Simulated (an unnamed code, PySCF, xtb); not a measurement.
Bonds broken one at a time in the series allenyl-X. Isolated molecules, 0 K electronic values unless said otherwise. One relaxed conformer stands for each flexible species; it need not be the lowest. Strings in code marks are SMILES.

Quantity: homolytic bond dissociation enthalpy at 298 K (no spin–orbit term), in kcal/mol. Thermal and zero-point terms are GFN2-xTB rigid-rotor harmonic values (xtb).

Level 1: PBE/6-31G* // B3LYP-D3(BJ)/def2-TZVP (PySCF)
Level 2: SVWN5/6-31G* // B3LYP-D3(BJ)/def2-TZVP (PySCF)
Level 3: HF/def2-TZVPP // B3LYP-D3(BJ)/def2-TZVP (unnamed code)

```
species                                                level 1  level 2  level 3
-----------------------------------------------------  -------  -------  -------
C–C bond of `C=C=CCC`, giving `[CH2]C` and `[CH]=C=C`     81.4     98.7        ?
C–O bond of `C=C=CCO`, giving `[CH2]C=C=C` and `[OH]`     84.2    105.5     39.6
C–O bond of `C=C=COC`, giving `C[O]` and `[CH]=C=C`       78.4     99.2        ?
```

Task: Fill in the missing entries.

Result: 
- C–C bond of `C=C=CCC`, giving `[CH2]C` and `[CH]=C=C`, level 3: 46.2
- C–O bond of `C=C=COC`, giving `C[O]` and `[CH]=C=C`, level 3: 33.6
